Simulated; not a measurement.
Input:

Input:
```yaml
crystal:
  periodic: [false, false, false]
  atoms:
    - {symbol: C, position_ang: [-0.01202512, 0.01427588, -0.50049704]}
    - {symbol: N, position_ang: [0.01768870, -0.02099952, 0.73622056]}
    - {symbol: H, position_ang: [0.86542630, 0.31503146, -1.08858367]}
    - {symbol: H, position_ang: [-0.91709646, -0.25369010, -1.06197802]}
basis:
  gaussian:
    orbitals: aug-cc-pVDZ
magnetization: {spin_polarized: true, initial_magnetization: 1}
correlation: {method: ccsd_t, electrons: outside_noble_gas}
output: {forces: true}
```

What final total energy does it print?

-93.75145 Eh (CCSD(T)/aug-cc-pVDZ). The basis has 64 functions.

It need not be the lowest isomer of its formula.

The determinant is spin-contaminated: <S^2> is 0.93 against 0.75 for a pure state.
